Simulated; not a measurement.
The input, for the program:

```yaml
crystal:
  periodic: [false, false, false]
  atoms:
    - {symbol: Al, position_ang: [0.000000, 0.000000, 0.000000]}
    - {symbol: P, position_ang: [0.000000, 0.000000, 2.208000]}
basis:
  gaussian: {orbitals: def2-mTZVP}
magnetization: {spin_polarized: false, initial_magnetization: 2}
correlation: {active_space: {window: {electrons: 6, orbitals: 7}}}
output: {forces: true}
```

```sh
$ dft run in.yaml --threads 1 --pin off --events-out ev --progress --plain --max-ram 2393MiB
```

The program prints:

```
365 factors; integrals over basis functions are off by at most 1.2e-3 eV
mean field evaluation 1: about -15852.3256 eV, gradient 9.6e0 eV
mean field evaluation 2: about -15852.3595 eV, gradient 9.7e0 eV
mean field evaluation 4: about -15853.0600 eV, gradient 1.1e0 eV
mean field evaluation 8: about -15853.0789 eV, gradient 1.2e-1 eV
mean field evaluation 16: about -15853.0843 eV, gradient 5.3e-1 eV
mean field evaluation 32: about -15853.4547 eV, gradient 2.4e-6 eV
mean field evaluation 64: about -15853.0580 eV, gradient 7.2e-1 eV
mean field evaluation 96: about -15850.2124 eV, gradient 3.7e-2 eV
mean field -15853.45467563 eV, -582.6037134718 hartree, gradient 2.4e-6 eV, S^2 2.000000; 10 other end points of the search recorded, 0 dependent functions left out
reference -15853.45467563 eV, -582.6037134718 hartree; 15, 13 occupied and 29, 31 virtual orbitals, 365 factors
state -15854.56799766 eV, -582.6446273020 hartree
the orbitals are reached from a further start. From the first start the search ends at -15854.49164129 eV, -582.6418212571 hartree
the calculation of the forces begins
Total energy: -15854.56799766 eV, -582.6446273020 hartree
Atom 0 at     0.000000     0.000000     0.000000 Å, force     0.000000     0.000000    -0.648698 eV/Å
Atom 1 at     0.000000     0.000000     2.208000 Å, force    -0.000000     0.000000     0.648698 eV/Å
Dipole moment:     0.000000    -0.000000    -0.482972 e Å
```

Natural occupations: 1.9275 1.9244 1.0131 0.9846 0.0798 0.0433 0.0273.

Forces (eV/Å):
```
Al   0.000  0.000 -0.649
P    0.000  0.000  0.649
```

Ran on 1 thread of Intel Xeon Platinum 8488C, shared host: 5.5 s wall, 0.11 GiB peak host memory.
